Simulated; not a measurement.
## Zinc-blende AlP

All values below come from r²SCAN (PAW).

Settings: plane-wave cutoff 560 eV, 10×10×10 k mesh, Fermi–Dirac smearing 0.01 eV, scalar-relativistic PAW data made under PBE.

Cell: measured lattice: a = b = c = 5.463 Å, α = β = γ = 90.00°.

| Item | Value |
|---|---|
| band gap | 1.91 eV (indirect) |
| smallest direct gap on the k points sampled | 3.99 eV |
| width of the whole s-p valence band | 11.99 eV |

Note: cell and atoms aren't relaxed at this level (pressure 0.8 GPa).

The result took around 13 core-seconds (rough).
